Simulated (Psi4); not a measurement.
# PBE/cc-pVTZ (Coulomb fitting set, sweep point 1) run of CH3BN− (SMILES [BH3-]C#N)

Aim: the vertical electron affinity of CH3BN− at PBE/cc-pVTZ (Coulomb fitting set, sweep point 1), from 2 runs. Input form: a Python script.

Program for the calculation: Psi4 1.11.

1 further run of the same task is left out (it didn't finish).

**1. The molecule**

CH3BN− has 6 atoms, charge -1, and is taken as a singlet. As SMILES, `[BH3-]C#N`. The shape is that of a GFN2-xTB optimisation.

Bond lengths: B1–C2 1.555 Å, C2–N3 1.159 Å, B1–H4 1.224 Å, B1–H5 1.224 Å, B1–H6 1.225 Å. Angles: B1–C2–N3 180.0°, C2–B1–H4 108.7°, C2–B1–H5 108.7°, C2–B1–H6 108.6°, H4–B1–H5 110.3°, H4–B1–H6 110.3°, H5–B1–H6 110.3°.

**2. The energy at PBE/cc-pVTZ (Coulomb fitting set, sweep point 1)**

Input file ch3bn.py:

```python
import psi4

psi4.set_memory('1600 MB')
psi4.set_num_threads(1)
psi4.set_output_file('run.log', False)

mol = psi4.geometry("""
-1 1
B     -0.51820070     0.68340056    -0.46309628
C      1.04348787    -1.37889536     0.93176726
N      2.20744578    -2.91444901     1.97187252
H     -2.54092575    -0.23137807    -1.11129124
H      0.67448105     1.38781487    -2.31563260
H     -0.86626935     2.45348812     0.98636145
units au
symmetry c1
""")

psi4.set_options({
    'reference': 'rks',
    'puream': True,
    'scf_type': 'df',
    'dft_radial_points': 99,
    'dft_spherical_points': 590,
    'df_basis_scf': 'def2-universal-jfit',
})

e_tot, wfn = psi4.energy('pbe/cc-pVTZ', return_wfn=True)
print(f'total energy {e_tot:.8f} hartree = {e_tot * 27.211386:.5f} eV')
for k, v in sorted(psi4.core.scalar_variables().items()):
    print(f'{k:45s} {v:18.10f}')
```

On the command line:

```console
$ python ch3bn.py
```

run.log:

```text
[...]
  Running in c1 symmetry.
[...]
  Nuclear repulsion =   51.043412490030960
[...]
  Multiplicity = 1
[...]
  Nalpha       = 11
  Nbeta        = 11
[...]
    Number of basis functions: 132
[...]
   @DF-RKS iter   1:  -119.00881043971134   -3.63033e-01   6.40793e-03 ADIIS/DIIS
[...]
   @DF-RKS iter   9:  -119.43554709975970   -1.83652e-08   1.76387e-07 DIIS
[...]
    Orbital Energies [Eh]
    ---------------------
    Doubly Occupied:
       1A    -13.752919     2A     -9.685116     3A     -6.242351
       4A     -0.598945     5A     -0.300559     6A     -0.147098
       7A     -0.113175     8A     -0.113143     9A     -0.088557
      10A     -0.049617    11A     -0.049541
[...]
  @DF-RKS Final Energy:  -119.43554709975970
   => Energetics <=
    Nuclear Repulsion Energy =             51.0434124900309598
    One-Electron Energy =                -266.1520800127216262
    Two-Electron Energy =                 113.1697095850716437
    DFT Exchange-Correlation Energy =     -17.4965891621406868
    Empirical Dispersion Energy =           0.0000000000000000
    VV10 Nonlocal Energy =                  0.0000000000000000
    Total Energy =                       -119.4355470997597024
[...]
 Multipole Moments:
 ------------------------------------------------------------------------------------
     Multipole            Electronic (a.u.)      Nuclear  (a.u.)        Total (a.u.)
 ------------------------------------------------------------------------------------
 L = 1.  Multiply by 2.5417464519 to convert [e a0] to [Debye]
 Dipole X            :          2.2724754           -1.9554470            0.3170283
 Dipole Y            :         -3.0031552            2.5836195           -0.4195357
 Dipole Z            :          2.0291253           -1.7462609            0.2828643
 Magnitude           :                                                    0.5971008
[...]
```

The script printed:

```text
total energy -119.43554710 hartree = -3250.00677 eV
CURRENT ENERGY                                   -119.4355470998
CURRENT REFERENCE ENERGY                         -119.4355470998
DD SOLVATION ENERGY                                 0.0000000000
DFT FUNCTIONAL TOTAL ENERGY                      -119.4355470998
DFT TOTAL ENERGY                                 -119.4355470998
DFT VV10 ENERGY                                     0.0000000000
DFT XC ENERGY                                     -17.4965891621
GRID ELECTRONS ALPHA                               11.0000000413
GRID ELECTRONS BETA                                11.0000000413
GRID ELECTRONS TOTAL                               22.0000000827
NUCLEAR REPULSION ENERGY                           51.0434124900
ONE-ELECTRON ENERGY                              -266.1520800127
PCM POLARIZATION ENERGY                             0.0000000000
PE ENERGY                                           0.0000000000
SCF ITERATION ENERGY                             -119.4355470998
SCF ITERATIONS                                      9.0000000000
SCF TOTAL ENERGY                                 -119.4355470998
TWO-ELECTRON ENERGY                               113.1697095851
XC GRID RADIAL POINTS                              99.0000000000
XC GRID SPHERICAL POINTS                          590.0000000000
XC GRID TOTAL POINTS                           335724.0000000000
```

Run time: 28 s. Hardware: 1 thread of Intel Xeon at 2.70GHz, shared host; peak memory 0.84 GiB.

**3. Doublet [CH3BN]2−, same level**

Input file run.py:

```python
import psi4

psi4.set_memory('1600 MB')
psi4.set_num_threads(1)
psi4.set_output_file('ch3bn.out', False)

geom = psi4.geometry("""
-2 2
B     -0.51820070     0.68340056    -0.46309628
C      1.04348787    -1.37889536     0.93176726
N      2.20744578    -2.91444901     1.97187252
H     -2.54092575    -0.23137807    -1.11129124
H      0.67448105     1.38781487    -2.31563260
H     -0.86626935     2.45348812     0.98636145
units au
symmetry c1
""")

options = {'basis': 'cc-pVTZ', 'reference': 'uks', 'puream': True, 'scf_type': 'df', 'dft_radial_points': 99, 'dft_spherical_points': 590, 'df_basis_scf': 'def2-universal-jfit', 'maxiter': 150}
psi4.set_options(options)

e, wfn = psi4.energy('pbe', molecule=geom, return_wfn=True)
print(f'total energy {e:.8f} hartree = {e * 27.211386:.5f} eV')
for k, v in sorted(psi4.core.scalar_variables().items()):
    print(f'{k:45s} {v:18.10f}')
```

On the command line:

```console
$ python run.py
```

ch3bn.out:

```text
[...]
  Running in c1 symmetry.
[...]
  Nuclear repulsion =   51.043412490030960
[...]
  Multiplicity = 2
[...]
  Nalpha       = 12
  Nbeta        = 11
[...]
    Number of basis functions: 132
[...]
   @DF-UKS iter   1:  -118.33577465266198    3.10002e-01   8.41267e-03 DIIS/ADIIS
[...]
   @DF-UKS iter  14:  -119.13072966447987   -4.99946e-07   7.72837e-07 DIIS
[...]
   @S^2 Observed:                7.507427265E-01
[...]
    Orbital Energies [Eh]
    ---------------------
    Alpha Occupied:
       1A    -13.574414     2A     -9.506031     3A     -6.056423
       4A     -0.420994     5A     -0.113647     6A      0.032061
       7A      0.067155     8A      0.067205     9A      0.086445
      10A      0.132236    11A      0.132335    12A      0.369976
    Alpha Virtual:
      13A      0.387571    14A      0.387615    15A      0.416514
      16A      0.442377    17A      0.442465    18A      0.487184
      19A      0.491602    20A      0.491680    21A      0.666898
      22A      0.666932    23A      0.680206    24A      0.685770
      25A      0.754382    26A      0.754633    27A      0.780521
[...]
  @DF-UKS Final Energy:  -119.13072966447987
   => Energetics <=
    Nuclear Repulsion Energy =             51.0434124900309598
    One-Electron Energy =                -269.8109401501130833
    Two-Electron Energy =                 117.2693552218905779
    DFT Exchange-Correlation Energy =     -17.6325572262883341
    Empirical Dispersion Energy =           0.0000000000000000
    VV10 Nonlocal Energy =                  0.0000000000000000
    Total Energy =                       -119.1307296644798726
[...]
 Multipole Moments:
 ------------------------------------------------------------------------------------
     Multipole            Electronic (a.u.)      Nuclear  (a.u.)        Total (a.u.)
 ------------------------------------------------------------------------------------
 L = 1.  Multiply by 2.5417464519 to convert [e a0] to [Debye]
 Dipole X            :          3.3950357           -1.9554470            1.4395887
 Dipole Y            :         -4.4760098            2.5836195           -1.8923902
 Dipole Z            :          3.0319938           -1.7462609            1.2857329
 Magnitude           :                                                    2.7030845
[...]
```

Standard output:

```text
total energy -119.13072966 hartree = -3241.71227 eV
CURRENT ENERGY                                   -119.1307296645
CURRENT REFERENCE ENERGY                         -119.1307296645
DD SOLVATION ENERGY                                 0.0000000000
DFT FUNCTIONAL TOTAL ENERGY                      -119.1307296645
DFT TOTAL ENERGY                                 -119.1307296645
DFT VV10 ENERGY                                     0.0000000000
DFT XC ENERGY                                     -17.6325572263
GRID ELECTRONS ALPHA                               12.0000006117
GRID ELECTRONS BETA                                11.0000000453
GRID ELECTRONS TOTAL                               23.0000006570
NUCLEAR REPULSION ENERGY                           51.0434124900
ONE-ELECTRON ENERGY                              -269.8109401501
PCM POLARIZATION ENERGY                             0.0000000000
PE ENERGY                                           0.0000000000
SCF ITERATION ENERGY                             -119.1307296645
SCF ITERATIONS                                     14.0000000000
SCF TOTAL ENERGY                                 -119.1307296645
TWO-ELECTRON ENERGY                               117.2693552219
XC GRID RADIAL POINTS                              99.0000000000
XC GRID SPHERICAL POINTS                          590.0000000000
XC GRID TOTAL POINTS                           335724.0000000000
```

Wall time 58 s (1 thread of Intel Xeon at 2.70GHz, shared host); peak memory 0.84 GiB.

**4. Summary of results**

Level: PBE/cc-pVTZ (Coulomb fitting set, sweep point 1).

| quantity | value |
| --- | --- |
| singlet CH3BN−: total energy | -119.43555 Eh |
| singlet CH3BN−: HOMO energy | -1.35 eV |
| singlet CH3BN−: LUMO energy | 5.78 eV |
| singlet CH3BN−: HOMO–LUMO gap (to an unbound level, set by the basis) | 7.12 eV |
| doublet [CH3BN]2−: total energy | -119.13073 Eh |
| doublet [CH3BN]2−: HOMO energy (highest over α and β) | 10.07 eV |
| doublet [CH3BN]2−: LUMO energy (lowest over α and β) | 10.55 eV |
| doublet [CH3BN]2−: ⟨S²⟩ | 0.751 |
| vertical electron affinity (to the doublet dianion) | -8.295 eV |

**Reading.** The dianion lies 8.29 eV (800 kJ/mol) above the anion: the electron isn't bound at this level, and such a value depends on the basis. Without diffuse functions anions come out too high. 
